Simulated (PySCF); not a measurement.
## Spin–spin coupling constants

Geometry (Å), atoms numbered from 1 in this order:
```xyz
14

O    -2.073    1.236    1.021
C    -1.870    0.218    0.413
C    -0.637   -0.066   -0.389
C     0.359   -1.063    0.275
C     1.503   -0.080   -0.051
C     0.465    1.003   -0.407
H    -2.611   -0.625    0.446
H    -0.941   -0.415   -1.390
H     0.183   -1.170    1.357
H     0.416   -2.068   -0.167
H     2.097   -0.403   -0.919
H     2.196    0.150    0.772
H     0.610    1.542   -1.354
H     0.303    1.740    0.393
```

Indirect spin–spin couplings were computed at B3LYP/pcJ-1 (without the spin–dipole term) (PySCF 2.14) on a PBE0-D3(BJ)/def2-SVP structure, for the isolated molecule, without vibrational or relativistic corrections. Couplings are averaged over pairs made equivalent by symmetry, fast rotation or ring inversion, so a value needn't be that of the named pair in this geometry, while other rotamers aren't included; one pair stands for each set, and the list holds a selection of those of at least 1.5 Hz over up to four bonds, among pairs with at least one C or H atom (others weren't computed).

Isotopes: 13C, 1H, 17O. Couplings to quadrupolar nuclei such as 17O and 33S are rarely resolved in practice.

```json
{"pair": "O1, C2", "bonds": "1", "J (Hz)": "33.9"}
{"pair": "C2, C3", "bonds": "1", "J (Hz)": "?"}
{"pair": "C2, H7", "bonds": "1", "J (Hz)": "171.9"}
{"pair": "C3, C4", "bonds": "1", "J (Hz)": "28.4"}
{"pair": "C3, H8", "bonds": "1", "J (Hz)": "139.7"}
{"pair": "C4, C5", "bonds": "1", "J (Hz)": "30.4"}
{"pair": "C4, H9", "bonds": "1", "J (Hz)": "141.2"}
{"pair": "C4, H10", "bonds": "1", "J (Hz)": "145.0"}
{"pair": "C5, H11", "bonds": "1", "J (Hz)": "?"}
{"pair": "C5, H12", "bonds": "1", "J (Hz)": "144.2"}
{"pair": "O1, H7", "bonds": "2", "J (Hz)": "-4.5"}
{"pair": "C2, H8", "bonds": "2", "J (Hz)": "-2.7"}
{"pair": "C3, C5", "bonds": "2", "J (Hz)": "?"}
{"pair": "C3, H7", "bonds": "2", "J (Hz)": "?"}
{"pair": "C4, H8", "bonds": "2", "J (Hz)": "-4.3"}
{"pair": "C4, H11", "bonds": "2", "J (Hz)": "-4.0"}
{"pair": "H9, H10", "bonds": "2", "J (Hz)": "?"}
{"pair": "C2, C5", "bonds": "3", "J (Hz)": "?"}
{"pair": "C2, H9", "bonds": "3", "J (Hz)": "6.7"}
{"pair": "C2, H10", "bonds": "3", "J (Hz)": "1.9"}
{"pair": "H8, H9", "bonds": "3", "J (Hz)": "10.2"}
{"pair": "H8, H10", "bonds": "3", "J (Hz)": "?"}
{"pair": "H9, H11", "bonds": "3", "J (Hz)": "10.8"}
{"pair": "H9, H12", "bonds": "3", "J (Hz)": "11.4"}
{"pair": "H10, H11", "bonds": "3", "J (Hz)": "?"}
{"pair": "H8, H12", "bonds": "4", "J (Hz)": "-1.6"}
```

**Question.** Estimate the withheld couplings, with signs.

**Answer.** 
- 1J(C2,C3) = 42.7 Hz (bond length 1.497 Å)
- 1J(C5,H11) = 139.2 Hz (bond length 1.100 Å, sp3 carbon)
- 2J(C3,C5) = -6.9 Hz (angle at C4 89°)
- 2J(C3,H7) = 27.2 Hz (angle at C2 115°)
- 2J(H9,H10) = -13.4 Hz (angle at C4 108°)
- 3J(C2,C5) = 5.6 Hz
- 3J(H8,H10) = 10.6 Hz (mean over equivalent pairs that range from 9.3 to 12.0 Hz in this conformer)
- 3J(H10,H11) = 11.1 Hz (dihedral angle 17°)

The B3LYP/pcJ-1 indirect spin-spin coupling run behind this (14 atoms in its input) needed 38 s of wall time on one thread (processor not recorded).
